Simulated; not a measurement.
A run for the program: R-wB97M-V/def2-TZVPPD on H2O (SMILES O) with ghost functions, monomers drawn apart or pushed together. Files ending in .json are basis or fitting sets from the Basis Set Exchange.

Input:
```yaml
crystal:
  periodic: [false, false, false]
  atoms:
    - {symbol: O, position_ang: [0.26205478, -0.12402169, 0.40074233]}
    - {symbol: H, position_ang: [-0.65296147, 0.03343400, 0.14498794]}
    - {symbol: H, position_ang: [0.70210854, 0.72734177, 0.30543592]}
basis:
  gaussian:
    orbitals: def2-TZVPPD.json
    ghost_atoms:
      - {symbol: Ge, position_ang: [-0.48780560, -0.03310371, 6.24659032]}
      - {symbol: H, position_ang: [-0.71773185, 0.05072059, 7.76815046]}
      - {symbol: H, position_ang: [-0.91752078, 1.30491490, 5.62335856]}
      - {symbol: H, position_ang: [-1.34089754, -1.17264017, 5.67668629]}
      - {symbol: H, position_ang: [1.00030994, -0.28335876, 5.97821095]}
hamiltonian:
  xc: {name: wB97M-V}
scf: {lower_state_search: off}
```

The log:

```
WARN dft: RAYON_NUM_THREADS=2 ignored (pool sized by the plan → 2); use --threads N
Functional definition: wB97M-V
these checks for a lower state are left out or cut short: stability, starts, cluster_reference, orbital_swaps, neighbouring_geometries, increment
integrals: 0.11 GiB planned
878 factors; their error is unknown
integrals: 0.14 GiB planned
268 factors; integrals over basis functions are off by at most 3.6e-5 eV
mean field: 0.81 GiB planned
mean field evaluation 1: about -2076.7716 eV, gradient 4.4e1 eV
mean field evaluation 2: about -2076.0176 eV, gradient 5.1e1 eV
mean field evaluation 4: about -2079.9368 eV, gradient 2.8e-1 eV
mean field evaluation 8: about -2079.9393 eV, gradient 2.1e-2 eV
mean field -2079.93927627 eV, -76.4363585696 hartree, gradient 5.0e-6 eV, S^2 0.000000; 0 other end points of the search recorded, 0 dependent functions left out
reference -2079.93932410 eV, -76.4363603272 hartree; 5, 5 occupied and 191, 191 virtual orbitals, 878 factors
Total energy: -2079.93932410 eV, -76.4363603272 hartree
Checks for a lower state left out: stability, starts, cluster_reference, orbital_swaps, neighbouring_geometries, increment
```

Self-consistency was reached.

Cost: roughly 1.8 core-seconds.
